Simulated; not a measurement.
in.yaml

```yaml
crystal:
  periodic: [false, false, false]
  atoms:
    - {symbol: Ge, position_ang: [0.000000, 0.000000, -2.386412]}
    - {symbol: Mg, position_ang: [0.000000, 0.000000, 0.166206]}
    - {symbol: H, position_ang: [0.000000, 0.000000, 2.220206]}
basis:
  gaussian: {orbitals: cc-pVDZ}
magnetization: {spin_polarized: false, initial_magnetization: 3}
correlation: {method: sc_nevpt2, electrons: valence, active_space: {window: {electrons: 9, orbitals: 7}}}
charge: 1
```

```sh
$ dft run in.yaml --threads 1 --pin off --events-out ev --progress --plain --max-ram 2393MiB
```

Task: How does this run end?

Result: Refused. The input was made wrong on purpose (unknown input key), so the run isn't a sound calculation of what was asked.
```
Error: YAML parse error: error: line 11 column 1: unknown field `charge`, expected one of crystal, accuracy, basis, kpoints, hamiltonian, magnetization, projection, total_charge, correlation, batch, efield, external_charges, scf, relax, neb, saddle, md, ramp, phonons, dielectric, real_time, elastic, magnetic_configurations, gw, evaluate, workflow, output, checkpoint, execution
  --> <input>:11:1
   |
 9 | magnetization: {spin_polarized: false, initial_magnetization: 3}
10 | correlation: {method: sc_nevpt2, electrons: valence, active_space…
11 | charge: 1
   | ^ unknown field `charge`, expected one of crystal, accuracy, basis, kpoints, hamiltonian, magnetization, projection, total_charge, correlation, batch, efield, external_charges, scf, relax, neb, saddle, md, ramp, phonons, dielectric, real_time, elastic, magnetic_configurations, gw, evaluate, workflow, output, checkpoint, execution
```

Timing: the calculation behind this (3 atoms in its input) lasted 0.03 s of wall time on one thread of Arm Neoverse V1. The host was shared with other jobs. The program was a development build.
